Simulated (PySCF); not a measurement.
CHF3, triplet, at the geometry of the source list (a higher spin typed on purpose: for a closed-shell molecule this is an excited state). Base run: PySCF with MP2/def2-TZVP.

Input for PySCF:
```python
from pyscf import gto, scf, mp

mol = gto.Mole()
mol.atom = '''
    F     1.091700   -0.611800   -0.382800
    C     0.001200    0.004600    0.058400
    F    -1.060500   -0.691700   -0.331000
    F    -0.056900    1.206900   -0.502900
    H     0.024500    0.092000    1.158400
'''
mol.basis = 'def2-tzvp'
mol.charge = 0
mol.spin = 2
mol.verbose = 4
mol.build()

mf = scf.UHF(mol)
mf.kernel()

pt = mp.MP2(mf)
pt.kernel()
print('E(MP2) = %.10f' % pt.e_tot)
```

The base run was repeated with changes; each row names its change, and settings that it needs were set with it.

| change | ΔE vs base (eV) | SCF-reference <S^2> | SCF cycles | outcome |
|---|---|---|---|---|
| base | 0.00 | 2.010 | 13 | converged |
| charge = 2; multiplicity = 3 | 27.00 | 2.071 | 18 | converged |
| charge = 0; multiplicity = 7 | - | - | 50 | not converged |
| charge = -1; multiplicity = 2 | -7.40 | 0.752 | 11 | converged |
| charge = 1; multiplicity = 2 | 3.38 | 0.782 | 14 | converged |
| charge = 0; multiplicity = 5 | - | - | 50 | not converged |
| charge = 0; multiplicity = 1 | -11.41 | 0.000 | 9 | converged |
| charge = 1; multiplicity = 4 | 17.28 | 3.798 | 15 | converged |

Open shells are given as the SCF converged; they aren't shown to be the lowest states, and a large step between rows can be another state.

All states are at the same geometry, so the differences are vertical. Another spin state of an ion may lie lower. Anions depend strongly on diffuse functions, and one that lies above the neutral species isn't bound at this level. A row whose <S^2> is well above S(S+1) is a mixture of spin states.
